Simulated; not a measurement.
CaCO₃ (R-3c, No. 167), treated with revPBE (plane waves, PAW).

The run printed, among other lines:

```
Crystal: 10 atoms, lattice volume = 131.360 Å³
Basis set: ecut = 520 eV, 3513 PW (Γ), exchange–correlation on 100×100×100 points (8 copies of the dense FFT grid, shifted against one another)
Bands: 42, of which v1, the nominal top of the filled ones, is band 32 counted from 1 (31 counted from 0)
Symmetry: 12 space group operations
Space group: R-3c (ITA 167), of the structure as read, at distance tolerance 5.1e-5 Å
k-points: 65 of 512
Functional: x = revpbe(κ = 1.245, μ = 0.2195149727645171), c = pbe(β = 0.06672455060314922)
SCF iter   1: F=—  HF=-7563.986832 eV  |F-HF|=—  |Δ(HF+E_count)|=         —  Δρ=3.38e-3  dr2=1.39e-2
SCF iter   2: F=—  HF=-7563.988683 eV  |F-HF|=—  |Δ(HF+E_count)|=   1.85e-3  Δρ=1.66e-3  dr2=2.19e-3
  ...
SCF iter   7: F=—  HF=-7563.990056 eV  |F-HF|=—  |Δ(HF+E_count)|=   5.92e-7  Δρ=1.86e-6  dr2=4.88e-9
SCF iter   8: F=-7563.990056 eV  HF=-7563.990056 eV  |F-HF|=4.05e-10  |Δ(HF+E_count)|=   1.68e-8  Δρ=3.59e-7  dr2=1.78e-10
SCF 1 converged in 8 iterations: F = -7563.990056 eV  dr2 = 1.78e-10
SCF converged after 8 iterations
Free energy (F): -7563.990056 eV
Internal energy: -7563.990056 eV  (E = F + TS)
E sigma→0 (E₀):  -7563.990056 eV
Fermi energy:    6.826216 eV
--- Forces (eV/Å), atoms counted from 1 ---
  atom   1  Ca     0.00000000     0.00000000    -0.00000000
  atom   2  Ca     0.00000000    -0.00000000    -0.00000000
  atom   3  C      0.00000000    -0.00000000     0.00000000
  atom   4  C     -0.00000000     0.00000000    -0.00000000
  atom   5  O      0.00000000    -0.00101727     0.00000000
  atom   6  O      0.00021624     0.00050864    -0.00085403
  atom   7  O     -0.00021624     0.00050864     0.00085403
  atom   8  O      0.00000000     0.00101727     0.00000000
  atom   9  O     -0.00021624    -0.00050864     0.00085403
  atom  10  O      0.00021624    -0.00050864    -0.00085403
--- Stress (GPa, compression-positive) ---
       -0.000067       0.000000       0.002637
        0.000000      -0.010480      -0.000000
        0.002637      -0.000000      -0.009812
  P = ⅓ Tr σ = -0.0068 GPa (-0.068 kbar)
```

**Question.** Write an input file that could have produced this run (the log leaves some choices open).

**Answer.** This is not unique; one that fits is 
Input:
```yaml
crystal:
  lattice:
    - [6.0503770449, -2.5417152362, 0.0181501558]
    - [6.0503770449, 2.5417152362, 0.0181501558]
    - [4.9698202649, 0.0, 4.2858598543]
  atoms:
    - { symbol: Ca, position: [0.0, 0.0, 0.0] }
    - { symbol: Ca, position: [0.5, 0.5, 0.5] }
    - { symbol: C, position: [0.25, 0.25, 0.25] }
    - { symbol: C, position: [0.75, 0.75, 0.75] }
    - { symbol: O, position: [0.9942003598, 0.5057996402, 0.25] }
    - { symbol: O, position: [0.25, 0.9942003598, 0.5057996402] }
    - { symbol: O, position: [0.5057996402, 0.25, 0.9942003598] }
    - { symbol: O, position: [0.0057996402, 0.4942003598, 0.75] }
    - { symbol: O, position: [0.75, 0.0057996402, 0.4942003598] }
    - { symbol: O, position: [0.4942003598, 0.75, 0.0057996402] }
basis:
  ecutwfc: 520
  ecutrho_ratio: 4
  xc_grid: 2
kpoints:
  mp_grid: { grid: [8, 8, 8] }
  band_path:
    path:
      - [0.0, 0.0, 0.0]
      - [-0.125, -0.125, -0.125]
      - [-0.25, -0.25, -0.25]
      - [-0.375, -0.375, -0.375]
      - [-0.5, -0.5, -0.5]
      - [-0.5, -0.458334, -0.541666]
      - [-0.5, -0.416667, -0.583333]
      - [-0.5, -0.375001, -0.624999]
      - [-0.5, -0.333334, -0.666666]
      - [-0.5, -0.291668, -0.708332]
      - [-0.5, -0.250001, -0.749999]
      - [-0.5, -0.208335, -0.791665]
      - [-0.208335, 0.208335, -0.5]
      - [-0.156251, 0.156251, -0.5]
      - [-0.104167, 0.104167, -0.5]
      - [-0.052084, 0.052084, -0.5]
      - [0.0, 0.0, -0.5]
      - [0.0, 0.0, -0.428571]
      - [0.0, 0.0, -0.357143]
      - [0.0, 0.0, -0.285714]
      - [0.0, 0.0, -0.214286]
      - [0.0, 0.0, -0.142857]
      - [0.0, 0.0, -0.071429]
      - [0.0, 0.044271, -0.044271]
      - [0.0, 0.088542, -0.088542]
      - [0.0, 0.132813, -0.132813]
      - [0.0, 0.177084, -0.177084]
      - [0.0, 0.221355, -0.221355]
      - [0.0, 0.265625, -0.265625]
      - [0.0, 0.309896, -0.309896]
      - [0.0, 0.354167, -0.354167]
      - [-0.354167, 0.0, -0.645833]
      - [-0.402778, 0.0, -0.597222]
      - [-0.451389, 0.0, -0.548611]
      - [-0.5, 0.0, -0.5]
      - [-0.428571, 0.0, -0.428571]
      - [-0.357143, 0.0, -0.357143]
      - [-0.285714, 0.0, -0.285714]
      - [-0.214286, 0.0, -0.214286]
      - [-0.142857, 0.0, -0.142857]
      - [-0.071429, 0.0, -0.071429]
    npoints: 1
hamiltonian:
  xc: revpbe
  dispersion: none
  pseudopotentials: { kind: paw }
scf:
  occupations: { method: fermi_dirac, width: 0.01 }
  convergence: { dr2_threshold: 0.000000001 }
output:
  forces: true
  stress: true
  eigenvalues: true
  write_bands: true
```

The PAW data were made under PBE.

Note: the volume lies 7 % above that of the published cell.
